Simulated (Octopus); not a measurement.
# BLYP (scalar, in the pseudopotentials, sg15 potentials, pseudopotentials sg15, grid spacing 0.150022 angstrom) run of SO2 (sulfur dioxide)

What is the vertical ionisation energy of SO2 (sulfur dioxide) at BLYP (scalar, in the pseudopotentials, sg15 potentials, pseudopotentials sg15, grid spacing 0.150022 angstrom)? 

Program for the calculation: Octopus 16.4.

7 further runs of the same task are left out: 4 that didn't finish, 3 set aside as unsound or not needed.

## 1. Starting point

SO2 has 3 atoms, charge 0, and is taken as a singlet. As SMILES, `O=S=O`. The shape is that of a PBE0-D4/def2-TZVP optimisation.

Bond lengths: O1–S2 1.431 Å, S2–O3 1.431 Å. Angles: O1–S2–O3 118.9°.

## 2. Energy and forces at BLYP (scalar, in the pseudopotentials, sg15 potentials, pseudopotentials sg15, grid spacing 0.150022 angstrom)

geometry.xyz reads:

```xyz
3

O     -0.974420     0.645900    -0.459510
S      0.269520     0.357380     0.186790
O      0.704900    -1.003280     0.272720
```

Run with:

```bash
$ OMP_NUM_THREADS=1 octopus > gs.log
```

Standard output:

```text
Version                : 16.4
[... 59 lines left out ...]
** Warning:
[... 68 lines left out ...]
Converged eigenvectors: 0
#  State  Eigenvalue [eV]  Occupation    Error
[... 9 lines left out ...]
Converged eigenvectors: 0
#  State  Eigenvalue [eV]  Occupation    Error
[... 82 lines left out ...]
Converged eigenvectors: 0
#  State  Eigenvalue [eV]  Occupation    Error
[... 9 lines left out ...]
Converged eigenvectors: 0
#  State  Eigenvalue [eV]  Occupation    Error
[... 6 lines left out ...]
Info: SCF converged in   28 iterations
[... 1 line left out ...]
**   Some of the states are not fully converged!
[... 1 line left out ...]
Octopus emitted 3 warnings.
```

Run time: 2.5 min. Hardware: 1 thread of Intel Xeon at 2.50GHz (Skylake/Cascade Lake), shared host; peak memory 0.19 GiB.

## 3. The doublet cation

geometry.xyz is that of step 2.

Run with:

```bash
$ OMP_NUM_THREADS=1 octopus > gs.log
```

Standard output:

```text
Version                : 16.4
[... 59 lines left out ...]
** Warning:
[... 76 lines left out ...]
Converged eigenvectors: 0
#  State  Spin  Eigenvalue [eV]  Occupation    Error
[... 16 lines left out ...]
Converged eigenvectors: 0
#  State  Spin  Eigenvalue [eV]  Occupation    Error
[... 78 lines left out ...]
Converged eigenvectors: 0
#  State  Spin  Eigenvalue [eV]  Occupation    Error
[... 16 lines left out ...]
Converged eigenvectors: 0
#  State  Spin  Eigenvalue [eV]  Occupation    Error
[... 13 lines left out ...]
Info: SCF converged in   39 iterations
[... 1 line left out ...]
**   Some of the states are not fully converged!
[... 1 line left out ...]
Octopus emitted 3 warnings.
```

Wall time 7.2 min (1 thread of Intel Xeon at 2.50GHz (Skylake/Cascade Lake), shared host); peak memory 0.25 GiB.

## 4. Outcome

Level: BLYP (scalar, in the pseudopotentials, sg15 potentials, pseudopotentials sg15, grid spacing 0.150022 angstrom).

| quantity | value |
| --- | --- |
| singlet SO2: total energy | -42.08024 Eh |
| singlet SO2: dipole moment | 1.62 D |
| singlet SO2: HOMO energy | -8.05 eV |
| singlet SO2: largest force on an atom | 1.657 eV/Å |
| doublet cation: total energy | -41.63807 Eh |
| doublet cation: HOMO energy (highest over α and β) | -17.07 eV |
| doublet cation: largest force on an atom | 2.151 eV/Å |
| vertical ionisation energy (to the doublet cation) | 12.032 eV |

**Reading.** The vertical ionisation energy comes to 12.03 eV (1161 kJ/mol). The largest force (singlet SO2) is 1.66 eV/Å: the shape isn't a stationary point for this species at this level. −ε(HOMO) before ionisation, 8.05 eV, is 3.98 eV below this ionisation energy.
